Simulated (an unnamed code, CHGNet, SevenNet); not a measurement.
## Equilibrium volume per atom of Sb2S3 (Pnma, No. 62) at several levels of theory

No measured value is used here.

```json
[
 {"level (code)": "CHGNet 0.3.0 (CHGNet)", "value (Å³/atom)": "25.83"},
 {"level (code)": "SevenNet-0 (SevenNet)", "value (Å³/atom)": "…"},
 {"level (code)": "SevenNet-l3i5 (SevenNet)", "value (Å³/atom)": "26.40"},
 {"level (code)": "LDA (unnamed code)", "value (Å³/atom)": "…"},
 {"level (code)": "PBE (unnamed code)", "value (Å³/atom)": "26.58"},
 {"level (code)": "PBEsol (unnamed code)", "value (Å³/atom)": "23.62"},
 {"level (code)": "PBE-D3(BJ) (unnamed code)", "value (Å³/atom)": "23.49"}
]
```

Problem. What belongs in the gaps?

Solution. 
- SevenNet-0 (SevenNet), value (Å³/atom): 26.97
- LDA (unnamed code), value (Å³/atom): 22.71

CHGNet 0.3.0, SevenNet-0, SevenNet-l3i5, LDA, PBE, PBEsol, PBE-D3(BJ): the relaxation could not lower the start's symmetry, so the cell can be a saddle point above a distorted one. The unnamed code's density-functional and Hartree–Fock values are scalar-relativistic unless marked +SOC, with PAW data made under PBE.

Machine-learned potentials (CHGNet 0.3.0, SevenNet-0, SevenNet-l3i5) are trained on DFT data, which may include these solids.
